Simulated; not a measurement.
For K₃Sb (P6₃/mmc, No. 194), PBE (plane waves, PAW) gives:

* **lattice parameter a**: 6.123 Å
* **c axis length**: 10.873 Å
* **formation enthalpy**: -0.419 eV/atom

### Question
What does r²SCAN (PAW) give for the same quantities?

### Answer

- lattice constant a: 6.072 Å (drops by 0.8 %)
- lattice parameter c: 10.762 Å (decreases by 1.0 %)
- formation enthalpy: -0.558 eV/atom (moves by -0.139 eV/atom)

Changes are worked out from the printed values.

Unless a cell is named, each level is at its own relaxed cell (PBE 44.13, r²SCAN 42.95 Å³/atom).

Levels without +SOC leave out spin–orbit coupling, which shifts energies and cells of such heavy elements.

The program's density-functional and Hartree–Fock values are scalar-relativistic unless marked +SOC, with PAW data made under PBE.
